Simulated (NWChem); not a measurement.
pyridine (C5H5N); SMILES c1ccncc1

Computed with NWChem. All runs use the structure optimised with PBE0/def2-SVP. Level: B3LYP/def2-SVP with SMD (1 M gas to 1 M solution), gas-phase geometry.

For solvent anisole:

```yaml
solvation free energy (kcal/mol): -5.0
cavity-dispersion-structure term (kcal/mol): -1.5
dipole in solution (D): 2.70
```

Task: How do the values read with solvent water instead?

Result: 
| Quantity | Result |
|---|---|
| solvation free energy (kcal/mol) | -3.5 |
| cavity-dispersion-structure term (kcal/mol) | 1.3 |
| dipole in solution (D) | 2.95 |
